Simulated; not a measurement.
A run for the program: R-B3LYP/def2-TZVPPD on CH3F (SMILES CF) with ghost functions, monomers drawn apart or pushed together. Files ending in .json are basis or fitting sets from the Basis Set Exchange.

Input:
```yaml
crystal:
  periodic: [false, false, false]
  atoms:
    - {symbol: C, position_ang: [-0.39299696, 0.72270573, 3.54266063]}
    - {symbol: F, position_ang: [-0.01641571, -0.50600339, 3.00718924]}
    - {symbol: H, position_ang: [-1.36414168, 0.99921572, 3.13172228]}
    - {symbol: H, position_ang: [-0.45379693, 0.62431133, 4.62670637]}
    - {symbol: H, position_ang: [0.35655682, 1.46607433, 3.27062309]}
basis:
  gaussian:
    orbitals: def2-TZVPPD.json
    ghost_atoms:
      - {symbol: Si, position_ang: [0.12859651, -0.11517574, 0.19653468]}
      - {symbol: H, position_ang: [0.47176160, -1.52352107, 0.48203356]}
      - {symbol: H, position_ang: [-1.24484987, 0.18356929, 0.65977926]}
      - {symbol: H, position_ang: [0.19705063, 0.11724844, -1.26637512]}
      - {symbol: H, position_ang: [1.08659517, 0.79310306, 0.86536081]}
hamiltonian:
  xc: {name: B3LYP}
scf: {lower_state_search: off}
```

### Question
Predict the final total energy.

### Answer
-139.8099 hartree.
